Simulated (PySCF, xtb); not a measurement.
acetone cation (C₃H₆O), SMILES CC(C)=O (connectivity only; charge and spin as stated), charge +1, multiplicity 2.

Harmonic wavenumbers (cm⁻¹) from GFN2-xTB in xtb 6.7.1 at its own minimum, in rising order: 47, 166, 351, 401, 500, 805, 814, 869, 943, 962, 982, 1278, 1297, 1319, 1321, 1367, 1385, 1837, 2963, 2968, 2973, 2975, 3045, 3049.

**Question.** What does PBE-D3(BJ)/def2-SVP (PySCF) give at its own minimum? (An estimate is asked for; the answer gives what the named calculation found.)

**Answer.** 77, 121, 333, 341, 469, 724, 834, 899, 950, 984, 1003, 1236, 1254, 1321, 1328, 1359, 1374, 1633, 2959, 2965, 3063, 3067, 3138, 3139. Paired by order, the mean absolute difference is 44 cm⁻¹ and the zero-point energies are 49.5 and 49.4 kcal/mol.
